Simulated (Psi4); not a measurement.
# r2SCAN/cc-pVTZ (density fitting with cc-pvqz-jkfit, sweep point 5) run of AlH (SMILES [AlH])

What is the vertical ionisation energy of AlH at r2SCAN/cc-pVTZ (density fitting with cc-pvqz-jkfit, sweep point 5)? 

Program for the calculation: Psi4 1.11.

### 1 The structure to begin with

AlH: 2 atoms, total charge 0, spin state singlet. SMILES: `[AlH]`. Geometry: a GFN2-xTB relaxation, a rough one for these elements and not checked as a minimum.

Bond lengths: Al1–H2 1.613 Å.

### 2 The energy at r2SCAN/cc-pVTZ (density fitting with cc-pvqz-jkfit, sweep point 5)

job.in reads:

```
memory 1.6 GB

molecule molecule1 {
  0 1
  Al     0.00000000     0.00000000     0.00000000
  H      0.00000000     0.00000000     3.04901641
  units au
  symmetry c1
}

set puream true
set scf_type df
set dft_radial_points 99
set dft_spherical_points 590
set df_basis_scf cc-pvqz-jkfit

energy_value, wavefunction = energy('r2scan/cc-pVTZ', return_wfn=True)
```

The run is started by

```sh
$ psi4 job.in job.out -n 1
```

job.out:

```text
[...]
  Running in c1 symmetry.
[...]
  Nuclear repulsion =    4.263670066636342
[...]
  Multiplicity = 1
[...]
  Nalpha       = 7
  Nbeta        = 7
[...]
    Number of basis functions: 48
[...]
   @DF-RKS iter   1:  -242.91875444597116   -3.04869e-01   4.42126e-03 ADIIS/DIIS
[...]
   @DF-RKS iter   6:  -242.94395769632561   -6.96852e-08   5.00457e-07 DIIS
[...]
    Orbital Energies [Eh]
    ---------------------
    Doubly Occupied:
       1A    -55.783060     2A     -4.075969     3A     -2.616405
       4A     -2.616405     5A     -2.606993     6A     -0.342796
       7A     -0.185392
[...]
  @DF-RKS Final Energy:  -242.94395769632561
   => Energetics <=
    Nuclear Repulsion Energy =              4.2636700666363421
    One-Electron Energy =                -345.8875414166980704
    Two-Electron Energy =                 117.5992920363237602
    DFT Exchange-Correlation Energy =     -18.9193783825876380
    Empirical Dispersion Energy =           0.0000000000000000
    VV10 Nonlocal Energy =                  0.0000000000000000
    Total Energy =                       -242.9439576963256116
[...]
 Multipole Moments:
 ------------------------------------------------------------------------------------
     Multipole            Electronic (a.u.)      Nuclear  (a.u.)        Total (a.u.)
 ------------------------------------------------------------------------------------
 L = 1.  Multiply by 2.5417464519 to convert [e a0] to [Debye]
 Dipole X            :          0.0000000            0.0000000            0.0000000
 Dipole Y            :         -0.0000000            0.0000000           -0.0000000
 Dipole Z            :         -1.4381576            1.5119950            0.0738374
 Magnitude           :                                                    0.0738374
[...]
```

It took 5.1 s on 1 thread of Intel Xeon Platinum 8488C (Sapphire Rapids), shared host; peak memory 0.68 GiB.

### 3 The doublet cation, same level

job.dat reads:

```
memory 1.6 GB

molecule {
  1 2
  Al     0.00000000     0.00000000     0.00000000
  H      0.00000000     0.00000000     3.04901641
  units au
  symmetry c1
}

set globals {
  reference uks
  puream true
  scf_type df
  dft_radial_points 99
  dft_spherical_points 590
  df_basis_scf cc-pvqz-jkfit
  maxiter 150
}

result, w = energy('r2scan/cc-pVTZ', return_wfn=True)
```

The run is started by

```sh
$ psi4 job.dat job.out -n 1
```

job.out:

```text
[...]
  Running in c1 symmetry.
[...]
  Nuclear repulsion =    4.263670066636342
[...]
  Multiplicity = 2
[...]
  Nalpha       = 7
  Nbeta        = 6
[...]
    Number of basis functions: 48
[...]
   @DF-UKS iter   1:  -242.62560134107190   -1.17158e-02   3.55417e-03 DIIS/ADIIS
[...]
   @DF-UKS iter   8:  -242.65024902436633   -7.31973e-09   8.47583e-08 DIIS
[...]
   @S^2 Observed:                7.626341045E-01
[...]
    Orbital Energies [Eh]
    ---------------------
    Alpha Occupied:
       1A    -56.114884     2A     -4.402766     3A     -2.942775
       4A     -2.942775     5A     -2.936559     6A     -0.634311
       7A     -0.491074
    Alpha Virtual:
       8A     -0.338527     9A     -0.338527    10A     -0.190177
      11A     -0.085813    12A     -0.085813    13A     -0.063262
      14A     -0.056792    15A     -0.056790    16A     -0.013189
      17A      0.025798    18A      0.025798    19A      0.107008
      20A      0.199218    21A      0.389948    22A      0.389948
      23A      0.449881    24A      0.449881    25A      0.470285
[...]
  @DF-UKS Final Energy:  -242.65024902436633
   => Energetics <=
    Nuclear Repulsion Energy =              4.2636700666363421
    One-Electron Energy =                -341.5178864846021725
    Two-Electron Energy =                 113.2991573300776906
    DFT Exchange-Correlation Energy =     -18.6951899364781902
    Empirical Dispersion Energy =           0.0000000000000000
    VV10 Nonlocal Energy =                  0.0000000000000000
    Total Energy =                       -242.6502490243663317
[...]
 Multipole Moments:
 ------------------------------------------------------------------------------------
     Multipole            Electronic (a.u.)      Nuclear  (a.u.)        Total (a.u.)
 ------------------------------------------------------------------------------------
 L = 1.  Multiply by 2.5417464519 to convert [e a0] to [Debye]
 Dipole X            :          0.0000000            0.0000000            0.0000000
 Dipole Y            :         -0.0000000            0.0000000           -0.0000000
 Dipole Z            :         -1.6730765            1.5119950           -0.1610815
 Magnitude           :                                                    0.1610815
[...]
```

Run time: 8.1 s. Hardware: 1 thread of Intel Xeon Platinum 8488C (Sapphire Rapids), shared host; peak memory 0.67 GiB.

### 4 Results

At r2SCAN/cc-pVTZ (density fitting with cc-pvqz-jkfit, sweep point 5):

```
                                          quantity          value
                         singlet AlH: total energy  -242.94396 Eh
                        singlet AlH: dipole moment         0.19 D
                          singlet AlH: HOMO energy       -5.04 eV
                          singlet AlH: LUMO energy       -2.35 eV
                        singlet AlH: HOMO–LUMO gap        2.69 eV
                      doublet cation: total energy  -242.65025 Eh
doublet cation: HOMO energy (highest over α and β)      -13.36 eV
 doublet cation: LUMO energy (lowest over α and β)      -10.72 eV
                              doublet cation: ⟨S²⟩          0.763
vertical ionisation energy (to the doublet cation)       7.992 eV
```

What this shows: The vertical ionisation energy comes to 7.99 eV (771 kJ/mol). The negative HOMO energy of the first species, 5.04 eV, lies 2.95 eV below that difference.
